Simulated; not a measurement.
System: chalcopyrite AgGaSe2. Method: rVV10 (PAW).

Settings: plane-wave cutoff 520 eV, 8×8×8 k mesh, Fermi–Dirac smearing 0.01 eV, no spin polarisation, scalar-relativistic PAW data made under PBE.

Properties against volume:

Shape and atoms are relaxed at each volume.

| V (Å³/atom) | P (GPa) | c (Å) | a (Å) |
|---|---|---|---|
| 24.966 | 2.32 | 11.028 | 6.018 |
| 25.486 | 1.10 | 11.152 | 6.047 |
| 26.006 | 0.01 | 11.250 | 6.082 |
| 26.526 | -0.97 | 11.341 | 6.118 |
| 27.046 | -1.84 | 11.437 | 6.151 |

Note: this level leaves the solid without a gap, although one is measured.

The program is an electronic-structure code.
